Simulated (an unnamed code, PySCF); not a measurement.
Dimer: CH4O (SMILES CO) (first 6 atoms) with CH5N (SMILES CN); geometry from B3LYP-D3(BJ)/def2-TZVP.
(charge 0, multiplicity 1):
```xyz
13

C      0.73666     0.27661     0.26200
O      0.50166    -0.91356     0.98112
H     -0.19379     0.76658    -0.05503
H      1.30309     0.02065    -0.63455
H      1.32656     1.00479     0.83584
H      0.00762    -0.68724     1.79613
C      0.54945     0.05274     4.28761
N     -0.66299    -0.22539     3.50937
H      1.05582     0.91830     3.86008
H      1.22778    -0.79589     4.20230
H      0.36811     0.24910     5.35017
H     -1.30440     0.55806     3.54169
H     -1.15596    -1.02877     3.88134
```

Counterpoise-corrected where a basis set is named; no monomer relaxation. Rows marked so take none.

Cores are frozen in the correlated methods. Rows in 6-31G* carry no dispersion term and start afresh at each structure (6-31G* with six Cartesian d functions).

The values were computed with the unnamed code with Gaussian orbitals; PySCF for 6-31G* rows, M06-2X, the dispersion terms. Each number belongs to the level named beside it.

```json
[
 {"level": "BP86/6-31G* (no counterpoise)", "interaction energy (kJ/mol)": "-38.3"},
 {"level": "B3LYP/def2-TZVPPD", "interaction energy (kJ/mol)": "-26.5"},
 {"level": "PBE0-D3(BJ)/def2-TZVPPD", "interaction energy (kJ/mol)": "-35.4"},
 {"level": "BHLYP-D3(BJ)/def2-TZVPPD", "interaction energy (kJ/mol)": "-34.0"},
 {"level": "M06-2X/def2-TZVPPD", "interaction energy (kJ/mol)": "-31.9"},
 {"level": "CAM-B3LYP-D3(BJ)/def2-TZVPPD", "interaction energy (kJ/mol)": "[?]"},
 {"level": "B2PLYP/def2-TZVPPD", "interaction energy (kJ/mol)": "-28.7"},
 {"level": "SCS-MP2/aug-cc-pVDZ", "interaction energy (kJ/mol)": "[?]"},
 {"level": "CCSD(T)/aug-cc-pVDZ", "interaction energy (kJ/mol)": "-28.5"}
]
```

Task: What belongs in the gaps?

Result: 
- CAM-B3LYP-D3(BJ)/def2-TZVPPD, interaction energy (kJ/mol): -34.7
- SCS-MP2/aug-cc-pVDZ, interaction energy (kJ/mol): -25.4
